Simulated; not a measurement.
# Ligand exchange: MgHCl + SiH2(OH)(SiH3) → MgH(OH) + SiH2(SiH3)Cl

Species: MgHCl `[MgH][Cl]`, singlet; SiH2(OH)(SiH3) (disilanol), singlet; MgH(OH), singlet; SiH2(SiH3)Cl, singlet. The partners trade Cl for OH: Mg–Cl and Si–OH bonds give way to Mg–OH and Si–Cl.

Shapes, held fixed at every level: PBE0-D4/def2-TZVP. Flexible molecules stand in one conformer, not always the lowest. Programs: an electronic-structure code. The zero-point and thermal change to 298 K, harmonic and unscaled (PBE0-D4/def2-TZVP), is -2.2 kJ/mol.

| level | kind | ΔH(298 K) (kJ/mol) | less CCSD(T)/def2-TZVPP | core time (sum over the molecules) |
| --- | --- | --- | --- | --- |
| B3LYP-D4/def2-TZVPP | global hybrid | +65.9 | -2.0 | 16 s |
| BHLYP-D4/def2-TZVPP | global hybrid | +71.8 | +3.9 | 11 s |
| r2SCAN0-D4/def2-TZVPP | global hybrid | +70.3 | +2.4 | 18 s |
| B2PLYP/def2-TZVPP | double hybrid | +67.0 | -0.9 | 18 s |
| MP2/def2-SVP | perturbation theory | +58.8 | -9.1 | – |
| CCSD(T)/def2-SVP | coupled cluster or CI | +61.3 | -6.6 | 6.4 s |
| CCSD/def2-SVP | coupled cluster or CI | +62.1 | -5.8 | – |
| CCSD(T)/def2-TZVPP | coupled cluster or CI | +67.9 | 0.0 | 99 s |

The highest level, CCSD(T)/def2-TZVPP, gives ΔH(298 K) = +67.9 kJ/mol; the levels span +58.8 to +71.8. The column of differences is taken from that level and isn't an error. No measured value is set beside it here. Correlated rows may include outer-core shells of Mg, which these sets cover unevenly. Core time is wall time times threads, on shared x86 and Arm servers, and rough.

Cost: 28 timed runs behind this (inputs of 3 to 9 atoms) needed 0.25 to 80 s of wall time each (median 2.2 s), on 2 to 4 threads of AMD EPYC 7R13 or Arm Neoverse V1 (where recorded), plus one NVIDIA H100 GPU for one of the runs. Some hosts and some GPUs were shared, and the program was a development build.
